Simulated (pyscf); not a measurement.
One four-centre exchange on the singlet surface with elements of a group swapped. ωB97M-D3(BJ)/def2-TZVP, kcal/mol, from the separated reactants. Structures and frequencies: ωB97X-D3(BJ)/def2-SVP in PySCF.

```csv
step,barrier,reaction energy,imaginary mode (i cm⁻¹)
HO–Hf(F)(F)–F + H₂ -> H₂O + F–HfH(F)–F,31.5,+37.1,1139
HO–Zr(F)(F)–F + H₂ → H₂O + F–ZrH(F)–F,32.7,+38.4,1144
HO–Ti(F)(F)–F + H₂ → H₂O + F–TiH(F)–F,?,?,1282
```

**Question.** Fill in the missing entries.

**Answer.** 
- HO–Ti(F)(F)–F + H₂ → H₂O + F–TiH(F)–F, barrier: 36.9
- HO–Ti(F)(F)–F + H₂ → H₂O + F–TiH(F)–F, reaction energy: +32.1

Row 1: On the product side the descent ends in an adduct with a Hf–O contact, 20.8 kcal/mol under the separated species and 12.8 kcal/mol under the saddle at ωB97X-D3(BJ)/def2-TZVP. Row 2: On the product side the descent ends in an adduct with a O–Zr contact, 20.4 kcal/mol under the separated species and 12.3 kcal/mol under the saddle at ωB97X-D3(BJ)/def2-TZVP. Row 3: On the product side the descent ends in an adduct with a O–Ti contact, 15.3 kcal/mol under the separated species and 17.9 kcal/mol under the saddle at ωB97X-D3(BJ)/def2-TZVP. Each row is the saddle that its search found. Elements past Kr carry the def2 core potentials, without spin-orbit coupling.
